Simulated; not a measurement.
System: wurtzite AgI. Method: r²SCAN (PAW).

Settings: plane-wave cutoff 560 eV, 12×12×6 k mesh (along the axes of the cell as run), Fermi–Dirac smearing 0.01 eV, no spin polarisation, scalar-relativistic PAW data made under PBE.

Shape and atoms are relaxed at each volume.

Pressure at four volumes; x = ln(V/35.572 Å³). One pressure is withheld.

```json
[
 {"V (Å³/atom)": "34.149", "x": "-0.0408", "P (GPa)": "?"},
 {"V (Å³/atom)": "34.861", "x": "-0.0202", "P (GPa)": "0.620"},
 {"V (Å³/atom)": "35.572", "x": "0.0000", "P (GPa)": "0.002"},
 {"V (Å³/atom)": "36.995", "x": "0.0392", "P (GPa)": "-1.023"}
]
```

Task: Pass a parabola P(x) through the three rows shown, estimate the bulk modulus and its pressure derivative near zero pressure, and predict the withheld pressure.

Result: Slopes between the rows: (0.002 − (0.620))/(0.0000 − (-0.0202)) = -30.59 and (-1.023 − (0.002))/(0.0392 − (0.0000)) = -26.15 GPa. Their difference over the span 0.0594 is c = 4.44/0.0594 = 74.7 GPa, so P(x) = 0.620 + (-30.59)(x − (-0.0202)) + 74.7 (x − (-0.0202))(x − (0.0000)). At the middle row B = −dP/dx = −[-30.59 + 74.7 × 0.0202] = 29.1 GPa, and B′ = dB/dP = 2c/B = 5.1. At x = -0.0408 the parabola gives 1.313 GPa; the run gives 1.321 GPa. The Birch–Murnaghan fit to the energies at all volumes has B0 = 29.0 GPa and B′ = 5.3.

Spin–orbit coupling is not included.
